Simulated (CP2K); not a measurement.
# CH2NO (SMILES [NH]C=O): a chain of runs

Wanted: a geometry optimisation (MNDOD), then a short trajectory (MNDOD) of CH2NO. 

The results are computed with CP2K 2026.2.

3 further runs of the same task are left out: 2 that didn't finish, 1 set aside as unsound or not needed.

## (1) Starting point

The species is CH2NO (5 atoms), meant as a doublet with charge 0. As SMILES, `[NH]C=O`. Geometry: relaxed at GFN2-xTB. The run starts from this shape.

Bond lengths: N1–C2 1.289 Å, C2–O3 1.238 Å, N1–H4 1.014 Å, C2–H5 1.091 Å. Angles: N1–C2–O3 116.9°, N1–C2–H5 118.8°, O3–C2–H5 124.3°, C2–N1–H4 117.7°.

## (2) A geometry optimisation at MNDOD (run 1)

molecule.xyz reads:

```xyz
5

N     -0.692170     0.521270    -0.310490
C      0.378250     0.047220     0.229380
O      0.568680    -1.171090     0.121450
H     -1.307920    -0.128300    -0.787250
H      1.053160     0.730900     0.746910
```

calc.inp reads:

```
&GLOBAL
   PROJECT_NAME calc
   RUN_TYPE GEO_OPT
   PRINT_LEVEL LOW
&END GLOBAL
&FORCE_EVAL
   METHOD QS
   &DFT
      CHARGE 0
      MULTIPLICITY 2
      UKS T
      &QS
         METHOD MNDOD
         EPS_DEFAULT 1.0E-10
         &SE
            &COULOMB
               CUTOFF [angstrom] 50
               RC_RANGE [angstrom] 0
            &END COULOMB
            &EXCHANGE
               CUTOFF [angstrom] 50
               RC_RANGE [angstrom] 0
            &END EXCHANGE
         &END SE
      &END QS
      &POISSON
         PERIODIC NONE
         POISSON_SOLVER ANALYTIC
      &END POISSON
      &SCF
         SCF_GUESS ATOMIC
         EPS_SCF 1.0E-06
         MAX_SCF 100
         &DIAGONALIZATION
            ALGORITHM STANDARD
         &END DIAGONALIZATION
         &MIXING
            METHOD DIRECT_P_MIXING
            ALPHA 0.4
         &END MIXING
      &END SCF
      &PRINT
         &MOMENTS
            PERIODIC F
            REFERENCE COM
            MAX_MOMENT 1
         &END MOMENTS
         &MULLIKEN OFF
         &END MULLIKEN
         &HIRSHFELD OFF
         &END HIRSHFELD
      &END PRINT
   &END DFT
   &SUBSYS
      &CELL
         ABC [angstrom] 14.4 13.9 13.5
         PERIODIC NONE
      &END CELL
      &TOPOLOGY
         COORD_FILE_NAME molecule.xyz
         COORD_FILE_FORMAT XYZ
         &CENTER_COORDINATES
         &END CENTER_COORDINATES
      &END TOPOLOGY
   &END SUBSYS
&END FORCE_EVAL
&MOTION
   &GEO_OPT
      OPTIMIZER BFGS
      MAX_ITER 100
      MAX_FORCE 4.5E-04
      RMS_FORCE 3.0E-04
   &END GEO_OPT
   &PRINT
      &TRAJECTORY
         &EACH
            GEO_OPT 1
         &END EACH
      &END TRAJECTORY
      &FORCES ON
         &EACH
            GEO_OPT 1
         &END EACH
      &END FORCES
      &RESTART OFF
      &END RESTART
      &RESTART_HISTORY OFF
      &END RESTART_HISTORY
   &END PRINT
&END MOTION
```

Launch:

```
$ OMP_NUM_THREADS=1 cp2k.psmp calc.inp > calc.out
```

Standard output:

```text
CP2K| version string:                                       CP2K version 2026.2
 CP2K| Input file name                                                  calc.inp

 GLOBAL| Basis set file name                                           BASIS_SET
 GLOBAL| Potential file name                                           POTENTIAL
 GLOBAL| Coordinate file name                                       molecule.xyz
 GLOBAL| Method name                                                        CP2K
 GLOBAL| Project name                                                       calc
 GLOBAL| Run type                                                        GEO_OPT
 GLOBAL| FFT library                                                       FFTW3
 GLOBAL| Diagonalization library                                       ScaLAPACK
 GLOBAL| Global print level                                                  LOW
 GLOBAL| Total number of message passing processes                             1
 GLOBAL| Number of threads for this process                                    1
 GLOBAL| CPU model name                          AMD EPYC 7R43 64-Core Processor

 GENERATE|  Preliminary Number of Bonds generated:                             0
 GENERATE|  Achieved consistency in connectivity generation.

                                   2008 - 2015

 SEMIEMPIRICAL|                             Coulomb Integral cutoff/taper values
 SEMIEMPIRICAL| Cutoff [a.u.]                                             94.486
 SEMIEMPIRICAL| Taper  [a.u.]                                             94.486
 SEMIEMPIRICAL| Range  [a.u.]                                              0.000

 SEMIEMPIRICAL|                            Exchange Integral cutoff/taper values
 SEMIEMPIRICAL| Cutoff [a.u.]                                             94.486
 SEMIEMPIRICAL| Taper  [a.u.]                                             94.486
 SEMIEMPIRICAL| Range  [a.u.]                                              0.000

 TOTAL NUMBERS AND MAXIMUM NUMBERS

  Total number of            - Atomic kinds:                                   4
                             - Atoms:                                          5
                             - Shell sets:                                     8
                             - Shells:                                         8
                             - Primitive Cartesian functions:                 48
                             - Cartesian basis functions:                     14
                             - Spherical basis functions:                     14

  Maximum angular momentum of the orbital basis functions:                     1

 SCF PARAMETERS         Density guess:                                    ATOMIC
                        --------------------------------------------------------
                        max_scf:                                             100
                        max_scf_history:                                       0
                        max_diis:                                              4
                        --------------------------------------------------------
                        eps_scf:                                        1.00E-06
                        eps_scf_history:                                0.00E+00
                        eps_diis:                                       1.00E-01
                        eps_eigval:                                     1.00E-05
                        --------------------------------------------------------
                        level_shift [a.u.]:                             0.000000
                        --------------------------------------------------------
                        Mixing method:                           DIRECT_P_MIXING
                        --------------------------------------------------------
                        No outer SCF

 BFGS| Use rational function optimization for step estimation:                NO
 BFGS| Use model Hessian for initial guess:                                  YES
 BFGS| Restart Hessian:                                                       NO
 BFGS| Trust radius:                                                       0.472

 *******************************************************************************
 ***                     STARTING GEOMETRY OPTIMIZATION                      ***
 ***                                   BFGS                                  ***
 *******************************************************************************

 Extrapolation method: initial_guess

 Spin 1

 Number of electrons:                                                          9
 Number of occupied orbitals:                                                  9
 Number of molecular orbitals:                                                 9

 Spin 2

 Number of electrons:                                                          8
 Number of occupied orbitals:                                                  8
 Number of molecular orbitals:                                                 8

 Number of orbital functions:                                                 14
 Number of independent orbital functions:                                     14

 SCF WAVEFUNCTION OPTIMIZATION

[... 24 lines left out ...]
  *** SCF run converged in    21 steps ***
[... 9 lines left out ...]
  Heat of formation [kcal/mol]:                                15.24961307251495
[... 2 lines left out ...]
 SE_DIPOLE| Moment [a.u.]          -0.01285777      -0.23585517      -0.04976596
[... 1 line left out ...]
 SE_DIPOLE| Derivative [a.u.]       0.00000000       0.00000000       0.00000000
[... 34 lines left out ...]
  Step     Update method      Time    Convergence         Total energy    Change
[... 25 lines left out ...]
  Total energy [eV]:                                         -683.93698569159596
[... 4 lines left out ...]
 SE_DIPOLE| Dipole type                                             non-periodic
[... 1 line left out ...]
 SE_DIPOLE| Moment [Debye]          0.17656884      -0.68609496      -0.02054816
[... 7 lines left out ...]
 OPT| Total energy [hartree]                                      -25.1342228421
[... 10 lines left out ...]
 OPT| Maximum step size is converged                                          NO
[... 3 lines left out ...]
 OPT| RMS step size is converged                                              NO
[... 3 lines left out ...]
 OPT| Maximum gradient is converged                                           NO
[... 3 lines left out ...]
 OPT| RMS gradient is converged                                               NO
[... 45 lines left out ...]
  *** SCF run converged in    16 steps ***
[... 9 lines left out ...]
  Heat of formation [kcal/mol]:                                 3.74783111158277
[... 2 lines left out ...]
 SE_DIPOLE| Moment [a.u.]           0.04148791      -0.29419033      -0.02856019
[... 1 line left out ...]
 SE_DIPOLE| Derivative [a.u.]       0.00000000       0.00000000       0.00000000
[... 16 lines left out ...]
 OPT| Convergence limit for maximum step size                       0.0030000000
[... 3 lines left out ...]
 OPT| Convergence limit for RMS step size                           0.0015000000
[... 3 lines left out ...]
 OPT| Convergence limit for maximum gradient                        0.0004500000
[... 3 lines left out ...]
 OPT| Convergence limit for RMS gradient                            0.0003000000
[... 27 lines left out ...]
  Step     Update method      Time    Convergence         Total energy    Change
[... 24 lines left out ...]
  Total energy [eV]:                                         -684.01403962589075
[... 4 lines left out ...]
 SE_DIPOLE| Dipole type                                             non-periodic
[... 1 line left out ...]
 SE_DIPOLE| Moment [Debye]          0.07477579      -0.73734929      -0.08953021
[... 7 lines left out ...]
 OPT| Total energy [hartree]                                      -25.1370545222
[... 10 lines left out ...]
 OPT| Maximum step size is converged                                          NO
[... 3 lines left out ...]
 OPT| RMS step size is converged                                              NO
[... 3 lines left out ...]
 OPT| Maximum gradient is converged                                           NO
[... 3 lines left out ...]
 OPT| RMS gradient is converged                                               NO
[... 50 lines left out ...]
  *** SCF run converged in    21 steps ***
[... 9 lines left out ...]
  Heat of formation [kcal/mol]:                                 3.34839987883736
[... 2 lines left out ...]
 SE_DIPOLE| Moment [a.u.]           0.03323500      -0.29230653      -0.03298294
[... 1 line left out ...]
 SE_DIPOLE| Derivative [a.u.]       0.00000000       0.00000000       0.00000000
[... 16 lines left out ...]
 OPT| Convergence limit for maximum step size                       0.0030000000
[... 3 lines left out ...]
 OPT| Convergence limit for RMS step size                           0.0015000000
[... 3 lines left out ...]
 OPT| Convergence limit for maximum gradient                        0.0004500000
[... 3 lines left out ...]
 OPT| Convergence limit for RMS gradient                            0.0003000000
[... 27 lines left out ...]
  Step     Update method      Time    Convergence         Total energy    Change
[... 31 lines left out ...]
  Total energy [eV]:                                         -684.01475759691914
[... 4 lines left out ...]
 SE_DIPOLE| Dipole type                                             non-periodic
[... 1 line left out ...]
 SE_DIPOLE| Moment [Debye]          0.08508578      -0.74326364      -0.08457350
[... 7 lines left out ...]
 OPT| Total energy [hartree]                                      -25.1370809071
[... 6 lines left out ...]
 OPT| Used time [s]                                                        0.079
 OPT|
 OPT| Maximum step size                                             0.0010304828
 OPT| Convergence limit for maximum step size                       0.0030000000
 OPT| Maximum step size is converged                                         YES
 OPT|
 OPT| RMS step size                                                 0.0004872792
 OPT| Convergence limit for RMS step size                           0.0015000000
 OPT| RMS step size is converged                                             YES
 OPT|
 OPT| Maximum gradient                                              0.0001634889
 OPT| Convergence limit for maximum gradient                        0.0004500000
 OPT| Maximum gradient is converged                                          YES
 OPT|
 OPT| RMS gradient                                                  0.0000556101
 OPT| Convergence limit for RMS gradient                            0.0003000000
 OPT| RMS gradient is converged                                              YES
 OPT| **************************************************************************
 OPT| Estimated peak process memory after this step [MiB]                    188

 *******************************************************************************
 ***                    GEOMETRY OPTIMIZATION COMPLETED                      ***
 *******************************************************************************

 write_final_structure: Optimization converged, writing XYZ file gladly:
  calc-FINAL-1_5.xyz

 write_final_structure: Optimization converged, writing CIF file gladly:
  calc-FINAL-1_5.cif

 write_final_structure: Done!

                    Reevaluating energy at the minimum

 Extrapolation method: ASPC

 Spin 1

 Number of electrons:                                                          9
 Number of occupied orbitals:                                                  9
 Number of molecular orbitals:                                                 9

 Spin 2

 Number of electrons:                                                          8
 Number of occupied orbitals:                                                  8
 Number of molecular orbitals:                                                 8

 Number of orbital functions:                                                 14
 Number of independent orbital functions:                                     14

 SCF WAVEFUNCTION OPTIMIZATION

  Step     Update method      Time    Convergence         Total energy    Change
  ------------------------------------------------------------------------------
     1 P_Mix/Diag. 0.40E+00    0.0     0.00382741       -25.1367342291 -2.51E+01
     2 P_Mix/Diag. 0.40E+00    0.0     0.00290304       -25.1368108659 -7.66E-05
     3 DIIS/Diag.  0.42E-03    0.0     0.00616459       -25.1368710282 -6.02E-05
     4 DIIS/Diag.  0.91E-03    0.0     0.00179998       -25.1370406195 -1.70E-04
     5 DIIS/Diag.  0.10E-02    0.0     0.00100585       -25.1370269078  1.37E-05
     6 DIIS/Diag.  0.96E-03    0.0     0.01242852       -25.1370347360 -7.83E-06
     7 DIIS/Diag.  0.26E-04    0.0     0.00009655       -25.1370808733 -4.61E-05
     8 DIIS/Diag.  0.11E-04    0.0     0.00011040       -25.1370808971 -2.39E-08
     9 DIIS/Diag.  0.44E-05    0.0     0.00001923       -25.1370809055 -8.35E-09
    10 DIIS/Diag.  0.25E-05    0.0     0.00001518       -25.1370809065 -1.01E-09
    11 DIIS/Diag.  0.20E-05    0.0     0.00001256       -25.1370809068 -2.64E-10
    12 DIIS/Diag.  0.14E-05    0.0     0.00001175       -25.1370809069 -1.82E-10
    13 DIIS/Diag.  0.85E-06    0.0     0.00000601       -25.1370809070 -1.03E-10
    14 DIIS/Diag.  0.61E-06    0.0     0.00000303       -25.1370809071 -3.65E-11
    15 DIIS/Diag.  0.54E-06    0.0     0.00000560       -25.1370809071 -1.35E-11
    16 DIIS/Diag.  0.46E-06    0.0     0.00000416       -25.1370809071 -1.46E-11
    17 DIIS/Diag.  0.34E-06    0.0     0.00000138       -25.1370809071 -5.41E-12
    18 DIIS/Diag.  0.28E-06    0.0     0.00000080       -25.1370809071 -1.36E-12

  *** SCF run converged in    18 steps ***

  Core-core repulsion energy [eV]:                            789.71980286799965
  Core Hamiltonian energy [eV]:                             -1105.69250101717762
  Two-electron integral energy [eV]:                         -736.08411889547335
  Electronic energy [eV]:                                   -1473.73456046491447

  Total energy [eV]:                                         -684.01475759691482

  Atomic reference energy [eV]:                               684.15993481706266
  Heat of formation [kcal/mol]:                                 3.34786649457440

 SE_DIPOLE| Dipole type                                             non-periodic
 SE_DIPOLE| Moment [a.u.]           0.03347412      -0.29241826      -0.03327342
 SE_DIPOLE| Moment [Debye]          0.08508271      -0.74325301      -0.08457258
 SE_DIPOLE| Derivative [a.u.]       0.00000000       0.00000000       0.00000000

 ENERGY| Total FORCE_EVAL ( QS ) energy [hartree]            -25.137080907118534

 MEMORY| Estimated peak process memory [MiB]                                 188

 -------------------------------------------------------------------------------
 -                                                                             -
 -                                T I M I N G                                  -
 -                                                                             -
 -------------------------------------------------------------------------------
 SUBROUTINE                       CALLS  ASD         SELF TIME        TOTAL TIME
                                MAXIMUM       AVERAGE  MAXIMUM  AVERAGE  MAXIMUM
 CP2K                                 1  1.0    0.005    0.005    0.479    0.479
 cp_geo_opt                           1  2.0    0.000    0.000    0.463    0.463
 geoopt_bfgs                          1  3.0    0.002    0.002    0.463    0.463
 cp_eval_at                           7  4.0    0.001    0.001    0.454    0.454
 qs_energies                          7  5.9    0.001    0.001    0.440    0.440
 scf_env_do_scf                       7  6.9    0.000    0.000    0.417    0.417
 scf_env_do_scf_inner_loop          129  7.9    0.008    0.008    0.417    0.417
 qs_forces                            6  5.0    0.001    0.001    0.390    0.390
 qs_scf_new_mos                     129  8.9    0.002    0.002    0.313    0.313
 calculate_dm_sparse                270  9.9    0.001    0.001    0.173    0.173
 cp_dbcsr_plus_fm_fm_t              270 10.9    0.003    0.003    0.172    0.172
 dbcsr_multiply_generic             270 11.9    0.009    0.009    0.140    0.140
 rebuild_ks_matrix                  135  9.7    0.000    0.000    0.081    0.081
 build_se_fock_matrix               135 10.7    0.002    0.002    0.081    0.081
 qs_ks_update_qs_env                129  8.9    0.001    0.001    0.079    0.079
 -------------------------------------------------------------------------------

 -------------------------------------------------------------------------------
```

Wall time 1.7 s (1 thread of AMD EPYC 7R43 (Zen 3), shared host); peak memory 0.18 GiB.

Steps, from the record of the run:

```csv
step,energy from the first frame kept (eV),largest force (eV/Å)
1,0.0000,2.8998
2,-0.0604,1.5265
3,-0.0771,0.3429
4,-0.0777,0.0441
5,-0.0778,0.0086
6,-0.0778,0.0086
```

After the run. Bond lengths: N1–C2 1.414 Å, C2–O3 1.234 Å, N1–H4 1.004 Å, C2–H5 1.107 Å. Angles: N1–C2–O3 122.9°, N1–C2–H5 113.6°, O3–C2–H5 123.5°, C2–N1–H4 113.3°.

[end of part 1 of 2]
